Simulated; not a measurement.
in.yaml

```yaml
crystal:
  periodic: [false, false, false]
  atoms:
    - {symbol: N, position_ang: [0.015286, 0.005622, -0.002168]}
    - {symbol: H, position_ang: [0.874433, 0.027751, 0.009356]}
    - {symbol: H, position_ang: [-0.596891, 0.861518, -0.001517]}
    - {symbol: H, position_ang: [-0.489957, -0.967398, 0.022291]}
basis:
  gaussian: {orbitals: 6-31G}
total_charge: 1
magnetization: {spin_polarized: true, initial_magnetization: 1}
correlation: {method: ccsdt_q_b, electrons: all, diis_vectors: 1}
scf: {lower_state_search: off}
```

```sh
$ dft run in.yaml --threads 1 --pin off --events-out ev --progress --plain --max-ram 2393MiB
```

(1) Roughly how long does this take on 1 thread of Intel Xeon Platinum 8259CL, shared host, and how much host memory?

```
these checks for a lower state are left out or cut short: stability, starts, cluster_reference, orbital_swaps, neighbouring_geometries, increment
335 factors; integrals over basis functions are off by at most 2.3e-7 eV
mean field evaluation 1: about -1517.3186 eV, gradient 2.0e1 eV
mean field evaluation 2: about -1517.3186 eV, gradient 2.0e1 eV
mean field evaluation 4: about -1519.0428 eV, gradient 1.0e0 eV
mean field evaluation 8: about -1519.0555 eV, gradient 3.0e-2 eV
mean field -1519.05548382 eV, -55.8242593777 hartree, gradient 7.9e-7 eV, S^2 0.760278; 0 other end points of the search recorded, 0 dependent functions left out
reference -1519.05548382 eV, -55.8242593777 hartree; 5, 4 occupied and 10, 11 virtual orbitals, 335 factors
second order -2.33628884 eV of doubles, -0.00000000 eV of singles
cycle   1  -2.62619710 eV  change   -2.9e-1 eV  update   3.7e-2
cycle   2  -2.78217764 eV  change   -1.6e-1 eV  update   1.6e-2
cycle   3  -2.80028119 eV  change   -1.8e-2 eV  update   5.9e-3
cycle   4  -2.80618848 eV  change   -5.9e-3 eV  update   3.0e-3
cycle   5  -2.80574752 eV  change    4.4e-4 eV  update   1.2e-3
cycle   6  -2.80507646 eV  change    6.7e-4 eV  update   4.5e-4
cycle   7  -2.80449126 eV  change    5.9e-4 eV  update   2.0e-4
cycle   8  -2.80429312 eV  change    2.0e-4 eV  update   8.8e-5
cycle   9  -2.80418254 eV  change    1.1e-4 eV  update   4.7e-5
cycle  10  -2.80414159 eV  change    4.1e-5 eV  update   2.6e-5
cycle  11  -2.80412415 eV  change    1.7e-5 eV  update   1.4e-5
cycle  12  -2.80412103 eV  change    3.1e-6 eV  update   7.2e-6
cycle  13  -2.80412001 eV  change    1.0e-6 eV  update   3.4e-6
cycle  14  -2.80412077 eV  change   -7.7e-7 eV  update   1.7e-6
cycle  15  -2.80412117 eV  change   -3.9e-7 eV  update   8.4e-7
cycle  16  -2.80412166 eV  change   -4.9e-7 eV  update   4.3e-7
perturbative correction -0.00392729 eV, -0.0001443253 hartree
Total energy: -1521.86353277 eV, -55.9274532732 hartree
Checks for a lower state left out: stability, starts, cluster_reference, orbital_swaps, neighbouring_geometries, increment
```

Results:

(1) 1 s wall and 0.17 GiB.
